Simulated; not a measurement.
input.yaml

```yaml
crystal:
  periodic: [false, false, false]
  atoms:
    - { symbol: Si, position_ang: [-0.432664, 0.138783, -0.47112] }
    - { symbol: Si, position_ang: [-0.266493, -0.209909, 2.944274] }
    - { symbol: H, position_ang: [-0.739345, -0.454459, 4.341874] }
    - { symbol: H, position_ang: [1.071985, -0.849494, 2.786594] }
    - { symbol: H, position_ang: [-0.164687, 1.258912, 2.721036] }
    - { symbol: H, position_ang: [0.559482, 0.323711, 0.618915] }
    - { symbol: H, position_ang: [-0.12747, 1.150053, -1.520434] }
    - { symbol: H, position_ang: [-0.304253, -1.241279, -1.018925] }
    - { symbol: S, position_ang: [-2.472833, 0.52843, 0.121711] }
    - { symbol: H, position_ang: [-2.758605, -0.72749, 0.525576] }
    - { symbol: H, position_ang: [-1.243116, -0.790057, 2.0126] }
basis:
  gaussian: { orbitals: def2-SVP }
hamiltonian:
  xc: b3lyp
  dispersion: d4
relax:
  f_tol: 0.03
  max_steps: 50
output:
  orbitals: {}
```

Run as:

```bash
$ dft run input.yaml --threads 2 --pin off --max-ram 3072MiB --backend cpu --events-out ev --progress --plain --runs-dir out
```

Hardware: 2 threads of Arm Neoverse V1, on a shared host.

Roughly how long does this run take, and how much memory?

27 s, with a peak of 0.18 GiB, for 13 ionic steps.
